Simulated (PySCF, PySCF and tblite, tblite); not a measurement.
# C3H8O: conformers and averaged spectra, part 3 of 4

PySCF and tblite. Atoms count from 0. Earlier steps stand in the parts before.

## 11. Couplings, conformer 3: B3LYP/pcJ-1

What the job is given:

```
{"job": {"xc": "B3LYP", "basis": "pcJ-1", "kind": "j"}, "charge": 0, "multiplicity": 1}
C      1.224938     0.406986     0.391490
C      0.338715    -0.346601    -0.595797
C     -1.094809    -0.518402    -0.085786
O     -1.813693     0.689320    -0.015458
H      2.249381     0.438357     0.028817
H      0.886836     1.433847     0.520871
H      1.220693    -0.085815     1.362248
H      0.755925    -1.338853    -0.774904
H      0.310648     0.187627    -1.547326
H     -1.661077    -1.149143    -0.775291
H     -1.077695    -1.010704     0.898664
H     -1.338661     1.292696     0.566444
```

Log:

```text
coarse grid: 9304 points
cycle   1  E = -194.2305838651  dE =  2.268e-01  |g| = 7.072e-01  |ddm| = 2.417e+00
cycle   2  E = -194.1288911400  dE =  1.017e-01  |g| = 1.040e+00  |ddm| = 1.408e+00
cycle   3  E = -194.3252155433  dE = -1.963e-01  |g| = 8.819e-02  |ddm| = 9.366e-01
cycle   4  E = -194.3263994769  dE = -1.184e-03  |g| = 4.314e-02  |ddm| = 8.592e-02
cycle   5  E = -194.3268189167  dE = -4.194e-04  |g| = 6.700e-03  |ddm| = 3.438e-02
cycle   6  E = -194.3268282155  dE = -9.299e-06  |g| = 8.947e-04  |ddm| = 5.977e-03
final grid: 87808 points
cycle   7  E = -194.3693690551  dE = -1.065e-04  |g| = 6.452e-03  |ddm| = 1.776e-02
cycle   8  E = -194.3693627782  dE =  6.277e-06  |g| = 8.198e-03  |ddm| = 9.818e-03
cycle   9  E = -194.3693782031  dE = -1.542e-05  |g| = 8.014e-04  |ddm| = 5.846e-03
cycle  10  E = -194.3693782519  dE = -4.876e-08  |g| = 5.939e-04  |ddm| = 9.683e-04
cycle  11  E = -194.3693783129  dE = -6.097e-08  |g| = 2.832e-05  |ddm| = 4.048e-04
cycle  12  E = -194.3693783130  dE = -1.377e-10  |g| = 1.105e-05  |ddm| = 3.035e-05
converged SCF energy = -194.3693783130

Indirect spin-spin couplings (Hz)
  i      j    bonds     total        FC       PSO       DSO        SD
  0 C    1 C    1     34.628    34.698    -0.241     0.171         -
  0 C    2 C    2     -1.404    -1.264    -0.146     0.007         -
  0 C    3 O    3     -0.226    -0.242     0.003     0.013         -
  0 C    4 H    1    133.948   132.139     1.224     0.586         -
  0 C    5 H    1    128.751   126.789     1.317     0.645         -
  0 C    6 H    1    130.820   128.966     1.228     0.626         -
  0 C    7 H    2     -3.538    -3.512     0.200    -0.226         -
  0 C    8 H    2     -2.274    -2.285     0.226    -0.215         -
  0 C    9 H    3      8.897     8.947     0.419    -0.469         -
  0 C   10 H    3      5.092     5.046     0.032     0.014         -
  1 C    2 C    1     35.078    35.570    -0.710     0.218         -
  1 C    3 O    2     -0.528    -0.806     0.264     0.014         -
  1 C    4 H    2     -3.376    -3.401     0.230    -0.205         -
  1 C    5 H    2     -3.607    -3.664     0.243    -0.186         -
  1 C    6 H    2     -3.597    -3.644     0.237    -0.191         -
  1 C    7 H    1    130.536   128.698     1.021     0.817         -
  1 C    8 H    1    135.050   133.335     0.873     0.842         -
  1 C    9 H    2     -1.574    -1.444     0.021    -0.150         -
  1 C   10 H    2      0.885     0.965     0.051    -0.131         -
  1 C   11 H    3      1.042     1.068    -0.008    -0.018         -
  2 C    3 O    1     20.782    21.592    -0.716    -0.094         -
  2 C    4 H    3     11.372    11.426     0.367    -0.421         -
  2 C    5 H    3      1.806     1.877    -0.028    -0.043         -
  2 C    6 H    3      3.660     3.697    -0.094     0.057         -
  2 C    7 H    2     -0.027     0.011     0.033    -0.071         -
  2 C    8 H    2     -5.378    -5.329     0.044    -0.093         -
  2 C    9 H    1    148.944   147.953     0.072     0.919         -
  2 C   10 H    1    142.097   141.023     0.121     0.953         -
  2 C   11 H    2     -2.780    -2.924     0.703    -0.559         -
  3 O    4 H    4     -0.338    -0.322    -0.214     0.198         -
  3 O    6 H    4     -0.212    -0.082    -0.229     0.099         -
  3 O    7 H    3     -4.290    -4.521    -0.058     0.289         -
  3 O    8 H    3     -1.158    -1.103    -0.080     0.024         -
  3 O    9 H    2    -14.777   -14.177    -0.715     0.116         -
  3 O   10 H    2     -2.842    -2.425    -0.613     0.196         -
  3 O   11 H    1    -70.002   -56.999   -12.671    -0.332         -
  4 H    5 H    2    -14.430   -14.536     2.761    -2.655         -
  4 H    6 H    2    -13.977   -14.061     2.834    -2.749         -
  4 H    7 H    3      5.263     5.382     0.342    -0.461         -
  4 H    8 H    3      2.663     2.786     0.525    -0.648         -
  4 H    9 H    4      1.145     1.207     1.691    -1.753         -
  4 H   10 H    4     -0.362    -0.282     1.436    -1.516         -
  5 H    6 H    2    -12.004   -12.128     2.743    -2.620         -
  5 H    7 H    3     16.352    16.460     2.794    -2.902         -
  5 H    8 H    3      4.971     5.066     0.305    -0.400         -
  5 H    9 H    4     -0.744    -0.596     1.668    -1.815         -
  5 H   10 H    4     -0.403    -0.270     0.544    -0.677         -
  5 H   11 H    5     -0.223    -0.516    -3.147     3.440         -
  6 H    7 H    3      3.137     3.249     0.568    -0.681         -
  6 H    8 H    3     14.871    14.974     2.808    -2.911         -
  6 H    9 H    4     -0.228    -0.113     1.437    -1.552         -
  6 H   10 H    4     -0.248    -0.304    -1.371     1.427         -
  7 H    8 H    2    -13.923   -14.065     2.471    -2.329         -
  7 H    9 H    3      3.597     3.673     0.095    -0.170         -
  7 H   10 H    3      1.137     1.205     0.421    -0.489         -
  7 H   11 H    4     -0.821    -0.637     1.896    -2.081         -
  8 H    9 H    3      3.088     3.177     0.408    -0.497         -
  8 H   10 H    3     11.975    12.111     2.745    -2.881         -
  8 H   11 H    4     -0.455    -0.251     0.436    -0.639         -
  9 H   10 H    2    -11.641   -11.667     2.232    -2.206         -
  9 H   11 H    3     17.120    17.226     4.562    -4.669         -
 10 H   11 H    3      1.233     1.437     0.840    -1.044         -
```

It took 10 s on 1 thread of Arm Neoverse V2, shared host; peak memory 0.75 GiB.

This run: HOMO -7.40 eV, LUMO 0.93 eV; dipole 1.76 D.

## 12. Couplings, conformer 4: B3LYP/pcJ-1

What the job is given:

```
{"job": {"xc": "B3LYP", "basis": "pcJ-1", "kind": "j"}, "charge": 0, "multiplicity": 1}
C      1.410901     0.174445     0.279938
C      0.301888    -0.582701    -0.439089
C     -1.078491    -0.169569     0.062890
O     -1.312893     1.173894    -0.304764
H      1.261358     1.243697     0.158715
H      1.406688    -0.059571     1.342642
H      2.381761    -0.092301    -0.130029
H      0.419829    -1.657666    -0.290354
H      0.350413    -0.373643    -1.508533
H     -1.843740    -0.823348    -0.382155
H     -1.123642    -0.281078     1.156317
H     -2.172874     1.447156     0.028396
```

Log:

```text
coarse grid: 9304 points
cycle   1  E = -194.2275635296  dE =  2.300e-01  |g| = 7.198e-01  |ddm| = 2.415e+00
cycle   2  E = -194.1129982129  dE =  1.146e-01  |g| = 1.075e+00  |ddm| = 1.424e+00
cycle   3  E = -194.3262952878  dE = -2.133e-01  |g| = 7.383e-02  |ddm| = 9.441e-01
cycle   4  E = -194.3269939269  dE = -6.986e-04  |g| = 4.263e-02  |ddm| = 7.450e-02
cycle   5  E = -194.3273991057  dE = -4.052e-04  |g| = 5.545e-03  |ddm| = 3.255e-02
cycle   6  E = -194.3274053522  dE = -6.246e-06  |g| = 7.897e-04  |ddm| = 4.331e-03
final grid: 87808 points
cycle   7  E = -194.3694287067  dE = -1.042e-04  |g| = 6.130e-03  |ddm| = 1.697e-02
cycle   8  E = -194.3694234194  dE =  5.287e-06  |g| = 7.596e-03  |ddm| = 9.311e-03
cycle   9  E = -194.3694370216  dE = -1.360e-05  |g| = 5.342e-04  |ddm| = 5.438e-03
cycle  10  E = -194.3694370262  dE = -4.611e-09  |g| = 5.081e-04  |ddm| = 6.892e-04
cycle  11  E = -194.3694370701  dE = -4.382e-08  |g| = 2.186e-05  |ddm| = 3.469e-04
cycle  12  E = -194.3694370701  dE = -7.390e-11  |g| = 1.007e-05  |ddm| = 2.280e-05
converged SCF energy = -194.3694370701

Indirect spin-spin couplings (Hz)
  i      j    bonds     total        FC       PSO       DSO        SD
  0 C    1 C    1     34.138    34.204    -0.239     0.174         -
  0 C    2 C    2     -1.741    -1.602    -0.146     0.007         -
  0 C    3 O    3     -1.313    -1.392     0.081    -0.002         -
  0 C    4 H    1    135.467   133.752     1.068     0.647         -
  0 C    5 H    1    130.447   128.547     1.268     0.632         -
  0 C    6 H    1    130.934   129.049     1.291     0.595         -
  0 C    7 H    2     -3.657    -3.632     0.212    -0.238         -
  0 C    8 H    2     -2.456    -2.472     0.226    -0.210         -
  0 C    9 H    3      8.552     8.599     0.423    -0.470         -
  0 C   10 H    3      4.826     4.777     0.020     0.029         -
  1 C    2 C    1     39.031    39.566    -0.754     0.219         -
  1 C    3 O    2     -9.574    -9.667     0.096    -0.003         -
  1 C    4 H    2     -4.765    -4.807     0.200    -0.158         -
  1 C    5 H    2     -3.733    -3.757     0.214    -0.190         -
  1 C    6 H    2     -2.989    -3.012     0.227    -0.204         -
  1 C    7 H    1    131.519   129.684     1.014     0.821         -
  1 C    8 H    1    134.962   133.262     0.844     0.855         -
  1 C    9 H    2     -1.762    -1.646     0.027    -0.143         -
  1 C   10 H    2     -2.246    -2.187     0.073    -0.132         -
  1 C   11 H    3     10.377    10.439     0.690    -0.752         -
  2 C    3 O    1     19.512    20.760    -1.152    -0.096         -
  2 C    4 H    3      2.911     2.970    -0.069     0.010         -
  2 C    5 H    3      2.865     2.905    -0.062     0.022         -
  2 C    6 H    3     11.555    11.604     0.382    -0.431         -
  2 C    7 H    2      0.814     0.878     0.019    -0.084         -
  2 C    8 H    2     -6.108    -6.049     0.029    -0.088         -
  2 C    9 H    1    142.129   141.036     0.172     0.920         -
  2 C   10 H    1    141.987   140.911     0.126     0.951         -
  2 C   11 H    2     -1.953    -2.034     0.700    -0.620         -
  3 O    6 H    4      0.196     0.154    -0.123     0.164         -
  3 O    7 H    3    -10.753   -10.827    -0.206     0.280         -
  3 O    8 H    3     -3.010    -2.872    -0.102    -0.036         -
  3 O    9 H    2     -3.107    -2.692    -0.614     0.199         -
  3 O   10 H    2     -2.887    -2.433    -0.647     0.193         -
  3 O   11 H    1    -73.386   -60.363   -12.717    -0.306         -
  4 H    5 H    2    -12.963   -13.073     2.724    -2.615         -
  4 H    6 H    2    -13.479   -13.574     2.835    -2.740         -
  4 H    7 H    3     15.885    15.992     2.817    -2.924         -
  4 H    8 H    3      3.792     3.894     0.405    -0.506         -
  4 H    9 H    4     -0.694    -0.560     1.717    -1.850         -
  4 H   10 H    4     -0.424    -0.301     0.261    -0.384         -
  4 H   11 H    5     -0.176    -0.058     1.519    -1.638         -
  5 H    6 H    2    -13.160   -13.258     2.872    -2.774         -
  5 H    7 H    3      4.475     4.583     0.424    -0.532         -
  5 H    8 H    3     14.707    14.812     2.811    -2.915         -
  5 H    9 H    4     -0.271    -0.165     1.412    -1.517         -
  5 H   10 H    4     -0.251    -0.299    -1.290     1.338         -
  6 H    7 H    3      3.492     3.621     0.560    -0.688         -
  6 H    8 H    3      3.815     3.921     0.360    -0.466         -
  6 H    9 H    4      1.449     1.509     1.716    -1.776         -
  6 H   10 H    4     -0.252    -0.175     1.532    -1.609         -
  6 H   11 H    5     -0.194    -0.065     1.907    -2.036         -
  7 H    8 H    2    -13.496   -13.637     2.492    -2.351         -
  7 H    9 H    3      3.358     3.434     0.041    -0.117         -
  7 H   10 H    3      1.253     1.337     0.490    -0.574         -
  7 H   11 H    4      2.539     2.662     2.359    -2.483         -
  8 H    9 H    3      3.097     3.198     0.434    -0.535         -
  8 H   10 H    3     12.266    12.405     2.764    -2.903         -
  8 H   11 H    4     -0.260    -0.109     2.502    -2.652         -
  9 H   10 H    2     -7.530    -7.571     2.223    -2.182         -
  9 H   11 H    3      1.020     1.236     0.866    -1.082         -
 10 H   11 H    3      1.300     1.490     0.722    -0.912         -
```

Run time: 11 s. Hardware: 1 thread of Arm Neoverse V2, shared host; peak memory 0.74 GiB.

This run: HOMO -7.40 eV, LUMO 1.07 eV; dipole 1.59 D.

## 13. Couplings, conformer 5: B3LYP/pcJ-1

What the job is given:

```
{"job": {"xc": "B3LYP", "basis": "pcJ-1", "kind": "j"}, "charge": 0, "multiplicity": 1}
C     -1.565680     0.039546    -0.049150
C     -0.204810    -0.080623     0.622040
C      0.933075     0.032409    -0.386701
O      2.158490    -0.084998     0.305036
H     -1.662284     1.000839    -0.549534
H     -1.698051    -0.746636    -0.789533
H     -2.359672    -0.045515     0.688178
H     -0.117992    -1.041020     1.132160
H     -0.080896     0.704373     1.369353
H      0.839921    -0.763460    -1.140823
H      0.875005     1.002126    -0.903615
H      2.884094    -0.017725    -0.323438
```

Log:

```text
coarse grid: 9304 points
cycle   1  E = -194.2290107003  dE =  2.264e-01  |g| = 7.131e-01  |ddm| = 2.418e+00
cycle   2  E = -194.1278506028  dE =  1.012e-01  |g| = 1.042e+00  |ddm| = 1.454e+00
cycle   3  E = -194.3254208019  dE = -1.976e-01  |g| = 7.747e-02  |ddm| = 9.511e-01
cycle   4  E = -194.3262159284  dE = -7.951e-04  |g| = 4.372e-02  |ddm| = 7.610e-02
cycle   5  E = -194.3266493060  dE = -4.334e-04  |g| = 4.228e-03  |ddm| = 3.341e-02
cycle   6  E = -194.3266526004  dE = -3.294e-06  |g| = 1.014e-03  |ddm| = 3.162e-03
final grid: 87808 points
cycle   7  E = -194.3692309181  dE = -1.026e-04  |g| = 6.153e-03  |ddm| = 1.585e-02
cycle   8  E = -194.3692255821  dE =  5.336e-06  |g| = 7.641e-03  |ddm| = 9.562e-03
cycle   9  E = -194.3692393998  dE = -1.382e-05  |g| = 6.505e-04  |ddm| = 5.581e-03
cycle  10  E = -194.3692394219  dE = -2.211e-08  |g| = 5.506e-04  |ddm| = 8.643e-04
cycle  11  E = -194.3692394728  dE = -5.087e-08  |g| = 3.000e-05  |ddm| = 3.844e-04
cycle  12  E = -194.3692394729  dE = -1.627e-10  |g| = 1.029e-05  |ddm| = 2.940e-05
converged SCF energy = -194.3692394729

Indirect spin-spin couplings (Hz)
  i      j    bonds     total        FC       PSO       DSO        SD
  0 C    1 C    1     34.148    34.175    -0.195     0.169         -
  0 C    2 C    2      2.411     2.546    -0.148     0.013         -
  0 C    3 O    3     -4.788    -4.934     0.103     0.042         -
  0 C    4 H    1    130.524   128.648     1.272     0.604         -
  0 C    5 H    1    130.485   128.608     1.273     0.604         -
  0 C    6 H    1    133.591   131.766     1.251     0.574         -
  0 C    7 H    2     -3.464    -3.472     0.245    -0.236         -
  0 C    8 H    2     -3.473    -3.482     0.245    -0.236         -
  0 C    9 H    3      1.585     1.579     0.006    -0.000         -
  0 C   10 H    3      1.605     1.599     0.005     0.001         -
  0 C   11 H    4      1.301     1.344     0.385    -0.429         -
  1 C    2 C    1     39.299    39.924    -0.844     0.219         -
  1 C    3 O    2    -10.629   -10.829     0.202    -0.003         -
  1 C    4 H    2     -4.091    -4.146     0.255    -0.199         -
  1 C    5 H    2     -4.096    -4.151     0.255    -0.199         -
  1 C    6 H    2     -3.076    -3.103     0.235    -0.208         -
  1 C    7 H    1    135.038   133.320     0.865     0.853         -
  1 C    8 H    1    135.022   133.304     0.865     0.853         -
  1 C    9 H    2     -2.279    -2.203     0.056    -0.133         -
  1 C   10 H    2     -2.267    -2.191     0.057    -0.133         -
  1 C   11 H    3     10.699    10.747     0.699    -0.747         -
  2 C    3 O    1     19.570    20.864    -1.202    -0.093         -
  2 C    4 H    3      3.219     3.217    -0.057     0.058         -
  2 C    5 H    3      3.250     3.248    -0.057     0.059         -
  2 C    6 H    3     15.455    15.453     0.413    -0.411         -
  2 C    7 H    2     -5.772    -5.670    -0.010    -0.093         -
  2 C    8 H    2     -5.781    -5.679    -0.009    -0.092         -
  2 C    9 H    1    142.009   140.935     0.127     0.948         -
  2 C   10 H    1    142.077   141.004     0.126     0.948         -
  2 C   11 H    2     -1.967    -2.065     0.724    -0.626         -
  3 O    4 H    4      0.466     0.424    -0.106     0.148         -
  3 O    5 H    4      0.468     0.425    -0.106     0.148         -
  3 O    6 H    4     -1.434    -1.456    -0.151     0.173         -
  3 O    7 H    3     -1.812    -1.717    -0.078    -0.016         -
  3 O    8 H    3     -1.853    -1.757    -0.079    -0.017         -
  3 O    9 H    2     -2.905    -2.466    -0.641     0.201         -
  3 O   10 H    2     -2.929    -2.489    -0.640     0.201         -
  3 O   11 H    1    -71.871   -58.777   -12.800    -0.294         -
  4 H    5 H    2    -12.707   -12.803     2.809    -2.714         -
  4 H    6 H    2    -13.669   -13.754     2.892    -2.808         -
  4 H    7 H    3     15.971    16.073     2.830    -2.931         -
  4 H    8 H    3      4.123     4.233     0.470    -0.580         -
  4 H    9 H    4     -0.338    -0.248     0.476    -0.566         -
  4 H   10 H    4     -0.218    -0.268    -1.240     1.290         -
  4 H   11 H    5     -0.233    -0.131     1.192    -1.294         -
  5 H    6 H    2    -13.675   -13.760     2.892    -2.807         -
  5 H    7 H    3      4.087     4.198     0.474    -0.585         -
  5 H    8 H    3     15.981    16.083     2.830    -2.931         -
  5 H    9 H    4     -0.218    -0.268    -1.239     1.289         -
  5 H   10 H    4     -0.337    -0.247     0.466    -0.555         -
  5 H   11 H    5     -0.234    -0.131     1.189    -1.292         -
  6 H    7 H    3      4.001     4.122     0.455    -0.576         -
  6 H    8 H    3      3.969     4.090     0.460    -0.581         -
  6 H    9 H    4     -0.482    -0.408     1.476    -1.550         -
  6 H   10 H    4     -0.479    -0.405     1.478    -1.552         -
  6 H   11 H    5      0.444     0.535     1.583    -1.674         -
  7 H    8 H    2    -12.787   -12.947     2.353    -2.193         -
  7 H    9 H    3      4.900     4.988     0.300    -0.388         -
  7 H   10 H    3     12.396    12.537     2.763    -2.904         -
  7 H   11 H    4     -0.413    -0.258     2.436    -2.590         -
  8 H    9 H    3     12.388    12.529     2.763    -2.904         -
  8 H   10 H    3      4.860     4.948     0.307    -0.395         -
  8 H   11 H    4     -0.403    -0.250     2.444    -2.597         -
  9 H   10 H    2     -6.893    -6.948     2.160    -2.104         -
  9 H   11 H    3      1.233     1.437     0.792    -0.996         -
 10 H   11 H    3      1.179     1.385     0.805    -1.011         -
```

Run time: 11 s. Hardware: 1 thread of Arm Neoverse V2, shared host; peak memory 0.74 GiB.

This run: HOMO -7.39 eV, LUMO 1.15 eV; dipole 1.55 D.

[end of part 3 of 4]
